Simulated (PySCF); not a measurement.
Isomers of C3H3NO and their computed core-level spectra.

Method: delta-SCF UKS SCAN, pcX-2 on the ionised atom, pcseg-1 elsewhere, spin-free X2C in PySCF 2.14.0. Geometries: GFN2-xTB; isolated species, one conformer each.

Line lists (1s up to Mg, 2p3/2 beyond; areas count atoms within a level, one atom standing for each set equivalent by bonding):
1. C 1s: 290.45 (area 1), 292.50 (area 1), 294.83 (area 1) eV; N 1s: 406.26 eV; O 1s: 539.38 eV
2. C 1s: 291.17 (area 1), 291.88 (area 1), 292.53 (area 1) eV; N 1s: 406.24 eV; O 1s: 540.79 eV
3. C 1s: 291.10 (area 1), 291.29 (area 1), 294.77 (area 1) eV; N 1s: 406.35 eV; O 1s: 537.29 eV
4. C 1s: 291.52 (area 1), 292.20 (area 1), 292.95 (area 1) eV; N 1s: 405.21 eV; O 1s: 540.82 eV

Structures:
A. `c1cocn1`
B. `N(C=C)=C=O`
C. `C#CC(N)=O`
D. `c1cnoc1`

Question: Which list belongs to which compound?

Answer: 
- 1 = B: another candidate has the same counts of sites, so positions decide. C 1s: 290.45 terminal =CH2 carbon, 292.50 vinylic carbon bearing nitrogen, 294.83 isocyanate carbon; N 1s: 406.26 isocyanate nitrogen; O 1s: 539.38 oxygen bonded to C.
- 2 = D: another candidate has the same counts of sites, so positions decide. C 1s: 291.17 aromatic CH carbon, 291.88 aromatic CH next to a ring nitrogen, 292.53 aromatic CH next to a ring oxygen; N 1s: 406.24 pyridine-type nitrogen; O 1s: 540.79 ring oxygen.
- 3 = C: another candidate has the same counts of sites, so positions decide. C 1s: 291.10 terminal alkyne carbon, 291.29 alkyne carbon, 294.77 amide carbonyl carbon; N 1s: 406.35 amide nitrogen; O 1s: 537.29 amide oxygen.
- 4 = A: another candidate has the same counts of sites, so positions decide. C 1s: 291.52 aromatic CH next to a ring nitrogen, 292.20 aromatic CH next to a ring oxygen, 292.95 aromatic CH next to a ring nitrogen; N 1s: 405.21 pyridine-type nitrogen; O 1s: 540.82 furan-type oxygen.

1 of these hole states is spin-contaminated (⟨S²⟩ 0.86, against 0.75; counted from 0.85) and less certain.

Timing: 4 timed runs behind this (inputs of 8 atoms) took 12 to 25 s of wall time each, on one thread (processor not recorded).
